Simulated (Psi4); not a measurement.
**triplet C4H7ClO at UDSD-PBEP86/6-31G(d) (density fitting for correlation, spherical functions)**

Wanted: a single-point energy of triplet C4H7ClO. 

Program for the calculation: Psi4 1.11.

1 further run of the same task is left out (set aside as unsound or not needed). Runs told in other sessions of the task aren't counted.

## Step 1: Starting point

C4H7ClO has 13 atoms, charge 0, and is taken as a triplet. As SMILES of the parent species, `C=COCCCl`. The shape is that of a PBE0-D4/def2-TZVP optimisation. This is one conformer, not always the lowest. That shape belongs to the parent species and isn't relaxed for this state.

Bond lengths: C1–C2 1.328 Å, C2–O3 1.347 Å, O3–C4 1.410 Å, C4–C5 1.508 Å, C5–Cl6 1.776 Å, C1–H7 1.081 Å, C1–H8 1.081 Å, C2–H9 1.084 Å, C4–H10 1.096 Å, C4–H11 1.096 Å, C5–H12 1.089 Å, C5–H13 1.089 Å. Some angles: C1–C2–O3 127.8°, C2–O3–C4 116.6°, O3–C4–C5 106.6°, C4–C5–Cl6 109.5°, C1–C2–H9 122.1°, O3–C2–H9 110.1°, C2–C1–H7 118.6°, C2–C1–H8 123.7°, O3–C4–H10 110.5°, O3–C4–H11 110.5°.

## Step 2: A single-point energy at UDSD-PBEP86/6-31G(d) (density fitting for correlation, spherical functions)

The input, input.json:

```json
{
 "schema_name": "qcschema_input",
 "schema_version": 1,
 "molecule": {
  "schema_name": "qcschema_molecule",
  "schema_version": 2,
  "symbols": ["C", "C", "O", "C", "C", "Cl", "H", "H", "H", "H", "H", "H", "H"],
  "geometry": [4.07035669, -0.45037843, 1.0715881, 2.87072075, 1.48660975, 0.01729099, 0.40339984, 1.653208, -0.58919771, -1.10437484, -0.47498266, -0.04678962, -3.75235358, 0.16544552, -0.88552566, -5.78481072, -2.43236098, -0.26524196, 6.07220026, -0.27862122, 1.43855401, 3.15623947, -2.20302382, 1.58929747, 3.83750464, 3.22328695, -0.48186126, -1.06665591, -0.89230978, 1.98179358, -0.4036455, -2.13824401, -1.06332999, -4.48101307, 1.79384142, 0.13972635, -3.81758692, 0.54751035, -2.9062854],
  "molecular_charge": 0,
  "molecular_multiplicity": 3,
  "fix_symmetry": "c1"
 },
 "driver": "energy",
 "model": {
  "method": "dsd-pbep86",
  "basis": "6-31G*"
 },
 "keywords": {
  "reference": "uks",
  "puream": true,
  "e_convergence": 1e-09,
  "d_convergence": 1e-08,
  "scf_type": "pk",
  "dft_radial_points": 99,
  "dft_spherical_points": 590,
  "num_frozen_docc": 10,
  "maxiter": 100
 }
}
```

Run with:

```console
$ psi4 --qcschema input.json -n 1 --memory 2200MB
```

stdout:

```text
[...]
  Running in c1 symmetry.
[...]
  Nuclear repulsion =  277.781626127264133
[...]
  Multiplicity = 3
[...]
  Nalpha       = 29
  Nbeta        = 27
[...]
    Number of basis functions: 102
[...]
   @UKS iter   1:  -690.43232993257323   -3.92319e-01   3.97276e-03 DIIS/ADIIS
[...]
   @UKS iter  16:  -690.56147476007982   -2.50111e-12   9.29678e-09 DIIS
[...]
   @S^2 Observed:                2.014752782E+00
[...]
    Orbital Energies [Eh]
    ---------------------
    Alpha Occupied:
       1A   -103.660070     2A    -20.106609     3A    -10.928372
       4A    -10.924603     5A    -10.884748     6A    -10.861439
       7A    -10.174199     8A     -7.740602     9A     -7.735058
      10A     -7.734950    11A     -1.315398    12A     -1.061616
      13A     -0.988056    14A     -0.916597    15A     -0.796864
      16A     -0.733674    17A     -0.645507    18A     -0.641856
      19A     -0.618411    20A     -0.564789    21A     -0.536004
      22A     -0.518040    23A     -0.486635    24A     -0.480963
      25A     -0.460068    26A     -0.410584    27A     -0.399346
      28A     -0.396146    29A     -0.166889
    Alpha Virtual:
[...]
  @UKS Final Energy:  -690.56147476007982
   => Energetics <=
    Nuclear Repulsion Energy =            277.7816261272641327
    One-Electron Energy =               -1499.4489243590921888
    Two-Electron Energy =                 548.5236780927355085
    DFT Exchange-Correlation Energy =     -17.4178546209873062
    Empirical Dispersion Energy =           0.0000000000000000
    VV10 Nonlocal Energy =                  0.0000000000000000
    Total Energy =                       -690.5614747600798182
  UHF NO Occupations:
  HONO-2 :   27  A 1.9969321
  HONO-1 :   28  A 1.0000000
[...]
 Multipole Moments:
 ------------------------------------------------------------------------------------
     Multipole            Electronic (a.u.)      Nuclear  (a.u.)        Total (a.u.)
 ------------------------------------------------------------------------------------
 L = 1.  Multiply by 2.5417464519 to convert [e a0] to [Debye]
 Dipole X            :         -8.6267269            9.1640743            0.5373474
 Dipole Y            :         -2.5051569            2.6145007            0.1093438
 Dipole Z            :         -0.8552332            0.9278683            0.0726351
 Magnitude           :                                                    0.5531493
[...]
```

The result, in JSON:

```text
{
 "driver": "energy",
 "model": {
  "method": "dsd-pbep86",
  "basis": "6-31G*"
 },
 "success": true,
 "return_result": -690.9670211802635,
 "properties": {
  "calcinfo_nbasis": 102,
  "calcinfo_nmo": 102,
  "calcinfo_nalpha": 29,
  "calcinfo_nbeta": 27,
  "calcinfo_natom": 13,
  "nuclear_repulsion_energy": 277.7816261272641,
  "return_energy": -690.9670211802635,
  "scf_one_electron_energy": -1499.4489243590922,
  "scf_two_electron_energy": 548.5236780927355,
  "scf_xc_energy": -17.417854620987306,
  "scf_dipole_moment": [0.537347410787758, 0.10934383815780535, 0.07263508491681825],
  "scf_total_energy": -690.5614747600798,
  "scf_iterations": 16
 }
}
```

Wall time 56 s (1 thread of AMD EPYC 7B13 (Zen 3), shared host); peak memory 1 GiB.

## Step 3: What came out

At UDSD-PBEP86/6-31G* (density fitting for correlation, spherical functions), 10 core orbitals frozen:

| quantity | value |
| --- | --- |
| total energy | -690.96702 Eh |
| HOMO energy (SCF part's orbitals) (highest over α and β) | -4.54 eV |
| LUMO energy (SCF part's orbitals) (lowest over α and β) | -0.28 eV |
| ⟨S²⟩ | 2.015 |
